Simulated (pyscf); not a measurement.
Thermochemistry of product channels of O=Hf=O (SMILES [O]=[Hf]=[O]) + H• (SMILES [H]) on the doublet surface, in kJ/mol, from CCSD(T)/def2-TZVPP + ΔMP2(QZVPP) energies (ideal gas, 1 atm, RRHO with modes under 100 cm⁻¹ raised to 100, one conformer, R ln 2 for rigid chiral ones). Optimised with ωB97X-D3(BJ)/def2-SVP in PySCF. MP2 and CC: frozen core, UHF for open shells. ΔMP2 is the change of the MP2 total energy from the triple- to the quadruple-zeta basis.

| products | ΔE | ΔH(298 K) | ΔG(298 K) | ΔG(1200 K) |
|---|---|---|---|---|
| [O=Hf–OH]• (SMILES [O]=[Hf][OH]) | -386.8 | -363.3 | -335.9 | -248.6 |
| [O–HfH=O]• (SMILES [O][HfH]=[O]) | -150.0 | -141.3 | -114.8 | -32.7 |

These are energies of the channels, which say nothing of barriers. The CCSD(T) − MP2 part came from the unnamed code, without density fitting, on the same reference. The frozen core leaves the outer d or s,p core shells of the metals and heavy elements correlated in the MP2 and CC values, and def2-TZVPP describes them poorly, which can shift differences by a few kcal/mol. Open-shell species with a d-block atom are single-reference here; other states, and whether the spin sits on metal or ligand, were not checked. Elements past Kr carry the def2 core potentials, without spin-orbit coupling.
